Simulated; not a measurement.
System: chalcopyrite ZnSnP2. Method: LDA (plane waves, PAW).

Settings: plane-wave cutoff 520 eV, 8×8×8 k mesh, scalar-relativistic PAW data made under PBE.

Computed at the level's own relaxed cell.

Task: Predict the Voigt–Reuss–Hill bulk modulus, polycrystal shear modulus (Hill average), Young modulus and Poisson ratio.

Result: 
Voigt–Reuss–Hill bulk modulus: 78.2 GPa
polycrystal shear modulus (Hill average): 43.1 GPa
Young modulus: 109 GPa
Poisson ratio: 0.267

Note: the relaxation could not lower the start's symmetry, so the cell can be a saddle point above a distorted one.

Elastic constants are with the ions relaxed.

Spin–orbit coupling is not included.

The computed numbers hold no vibrational or temperature effects.

It cost roughly 4 core-hours of CPU time.
